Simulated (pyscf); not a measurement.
Single points on ωB97X-D3(BJ)/def2-SVP structures (PySCF, gas phase).

Q: For the elementary gas-phase step `[F][CH]([F])[O][Si]([F])([F])[F]` → `[O]=[CH][F]` + `[F][Si]([F])([F])[F]` (singlet surface; C–F, O–Si broken, F–Si formed), what barrier and reaction energy does ωB97M-D3(BJ)/def2-TZVP give, measured from the reactant's lowest minimum found?

A: ΔE‡ = 27.6 kcal/mol, ΔE = -4.1 kcal/mol. Zero-point energy shifts the barrier by -1.4 kcal/mol. It is an elimination, with an imaginary mode of 304i cm⁻¹. One saddle was located; it need not be the lowest between these sides.
